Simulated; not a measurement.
For B (model structure, started from the trigonal Te type, relaxed to a simple rhombohedral lattice, R-3m, No. 166, 3 atoms in the hexagonal cell), PBEsol (plane waves, PAW) gives:

- equilibrium lattice constant a: 2.364 Å
- c axis length: 3.902 Å

**Question.** What does PBE-D3(BJ) (PAW) give for the same quantities?

**Answer.** 
- lattice constant a: 2.354 Å (drops by 0.4 %)
- lattice parameter c: 3.886 Å (decreases by 0.4 %)

Changes are worked out from the printed values.

Unless a cell is named, each level is at its own relaxed cell (PBEsol 6.29, PBE-D3(BJ) 6.21 Å³/atom).

The program's density-functional and Hartree–Fock values are scalar-relativistic unless marked +SOC, with PAW data made under PBE.

A model structure was made by putting elements into a prototype or built by hand; this one is hypothetical and shares only its formula and space group with α-boron, which is built of B₁₂ icosahedra.
